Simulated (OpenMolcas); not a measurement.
# C3H6Cl2 (2,2-dichloropropane) at MP2/ANO-XS-VDZP (DKH2)

Aim: the energy change on altering one bond length of C3H6Cl2 (2,2-dichloropropane) at MP2/ANO-XS-VDZP (DKH2), from 2 runs. 

Program for the calculation: OpenMolcas 26.06.

**1. The structure to begin with**

C3H6Cl2 has 11 atoms, charge 0, and is taken as a singlet. SMILES: `CC(C)(Cl)Cl`. The shape is that of a GFN2-xTB optimisation.

Bond lengths: C1–C2 1.515 Å, C2–C3 1.515 Å, C2–Cl4 1.793 Å, C2–Cl5 1.795 Å, C1–H6 1.088 Å, C1–H7 1.088 Å, C1–H8 1.087 Å, C3–H9 1.088 Å, C3–H10 1.087 Å, C3–H11 1.088 Å. Some angles: C1–C2–C3 113.6°, C1–C2–Cl4 109.0°, C1–C2–Cl5 108.9°, C3–C2–Cl4 109.0°, C3–C2–Cl5 108.9°, Cl4–C2–Cl5 107.2°, C2–C1–H6 109.7°, C2–C1–H7 109.6°, C2–C1–H8 110.7°, C2–C3–H9 109.7°.

**2. The energy at MP2/ANO-XS-VDZP (DKH2)**

File input.xyz:

```xyz
11

C     -1.209060    -0.037550     0.488710
C     -0.059930     0.245020    -0.457550
C      1.279140    -0.251690     0.048930
Cl    -0.406500    -0.522510    -2.040740
Cl     0.043240     2.015610    -0.735870
H     -1.024600     0.448260     1.444240
H     -1.298660    -1.110440     0.644770
H     -2.144090     0.336880     0.079060
H      1.514980     0.230930     0.995280
H      2.067070    -0.026150    -0.665360
H      1.238410    -1.328380     0.198530
```

File job.inp:

```
* C3H6Cl2 MP2

&GATEWAY
 Coord=input.xyz
 Basis=ANO-XS-VDZP
 Group=NoSym

&SEWARD
 Relativistic=R02E00

&SCF
 PrOrbitals=0

&MBPT2
 Frozen=13
```

Command:

```console
$ export MOLCAS_MEM=1860
$ pymolcas job.inp > job.log
```

Log:

```text
--- Start Module: gateway ---
[...]
--- Stop Module: gateway /rc=_RC_ALL_IS_WELL_ ---
[...]
      Basis functions          108
[...]
--- Start Module: scf ---
[...]
       Convergence after  11 Iterations
[...]
::    Total SCF energy                              -1038.9217717591
[...]
      Total spin, S                                     0.0000000000
[...]
      Total electronic charge=   58.000000
      Total            charge=   -0.000000
[...]
      Dipole Moment (debye):
      Origin of the operator (angstrom)=   -0.1092    0.4485   -0.8342
                   X=  2.8266E-01               Y= -1.1713E+00               Z=  2.1634E+00           Total=  2.4763E+00
      Quadrupole Moment (debye*angstrom):
[...]
--- Stop Module: scf /rc=_RC_ALL_IS_WELL_ ---
[...]
--- Start Module: mbpt2 ---
[...]
WARNING!
Default frozen orbitals as non valence orbitals is overwritten by user input.
Default values:  13
[...]
       Reference weight ( Cref**2 )         =        0.80011
::    Total MBPT2 energy                            -1039.6292319454
[...]
      Total MBPT2 calculations                           0.52      0.60
--- Stop Module: mbpt2 /rc=_RC_ALL_IS_WELL_ ---
[...]
```

Run time: 11 s. Hardware: 1 thread of Arm Neoverse V2, shared host; peak memory 0.63 GiB.

**3. The distorted shape at the same level**

File input.xyz:

```xyz
11

C     -0.274000    -0.411992     0.898373
C      0.875130    -0.129422    -0.047887
C      2.214200    -0.626132     0.458593
Cl     0.528560    -0.896952    -1.631077
Cl     0.978300     1.641168    -0.326207
H     -0.089540     0.073818     1.853903
H     -0.363600    -1.484882     1.054433
H     -2.144090     0.336880     0.079060
H      2.450040    -0.143512     1.404943
H      3.002130    -0.400592    -0.255697
H      2.173470    -1.702822     0.608193
```

File job.inp:

```
>>> EXPORT MOLCAS_PRINT=2

&GATEWAY
 COORD = input.xyz
 BASIS = ANO-XS-VDZP
 GROUP = NoSym

&SEWARD
 RELATIVISTIC = R02E00

&SCF
 PRORBITALS = 0

&MBPT2
 FROZEN = 13
```

Command:

```console
$ export MOLCAS_MEM=1860
$ pymolcas job.inp > job.log
```

Log:

```text
--- Start Module: gateway ---
[...]
--- Stop Module: gateway /rc=_RC_ALL_IS_WELL_ ---
[...]
      Basis functions          108
[...]
--- Start Module: scf ---
[...]
       Convergence after  12 Iterations
[...]
::    Total SCF energy                              -1038.7381661345
[...]
      Total spin, S                                     0.0000000000
[...]
      Total electronic charge=   58.000000
      Total            charge=   -0.000000
[...]
      Dipole Moment (debye):
      Origin of the operator (angstrom)=    0.8175    0.0774   -0.4282
                   X=  1.5982E+00               Y= -1.5071E+00               Z=  2.3673E+00           Total=  3.2294E+00
      Quadrupole Moment (debye*angstrom):
[...]
--- Stop Module: scf /rc=_RC_ALL_IS_WELL_ ---
[...]
--- Start Module: mbpt2 ---
[...]
WARNING!
Default frozen orbitals as non valence orbitals is overwritten by user input.
Default values:  13
[...]
       Reference weight ( Cref**2 )         =        0.77762
::    Total MBPT2 energy                            -1039.4655535777
[...]
      Total MBPT2 calculations                           0.51      0.57
--- Stop Module: mbpt2 /rc=_RC_ALL_IS_WELL_ ---
[...]
```

Run time: 11 s. Hardware: 1 thread of Arm Neoverse V2, shared host; peak memory 0.63 GiB.

**4. Summary of results**

At MP2/ANO-XS-VDZP (DKH2), 13 core orbitals frozen:

```
                                                         quantity           value
                                        first shape: total energy  -1039.62923 Eh
                  first shape: dipole moment (mean-field density)          2.48 D
                 first shape: HOMO energy (Hartree–Fock orbitals)       -11.53 eV
                 first shape: LUMO energy (Hartree–Fock orbitals)         5.07 eV
               first shape: HOMO–LUMO gap (Hartree–Fock orbitals)        16.60 eV
        first shape: correlation energy (13 core orbitals frozen)      -707.5 mEh
                                    distorted shape: total energy  -1039.46555 Eh
              distorted shape: dipole moment (mean-field density)          3.23 D
             distorted shape: HOMO energy (Hartree–Fock orbitals)        -9.90 eV
             distorted shape: LUMO energy (Hartree–Fock orbitals)         0.89 eV
           distorted shape: HOMO–LUMO gap (Hartree–Fock orbitals)        10.80 eV
    distorted shape: correlation energy (13 core orbitals frozen)      -727.4 mEh
energy change with the C1–H8 bond stretched from 1.087 to 2.175 Å        4.454 eV
```

**Reading.** With the C1–H8 bond stretched from 1.087 to 2.175 Å the energy rises by 4.45 eV (430 kJ/mol). The first shape isn't relaxed at this level, so the change isn't measured from a minimum. A restricted reference can't describe the breaking bond well at this length. Mulliken charges (distorted shape) of the mean-field density run from -0.39 on C3 to +0.21 on H10.
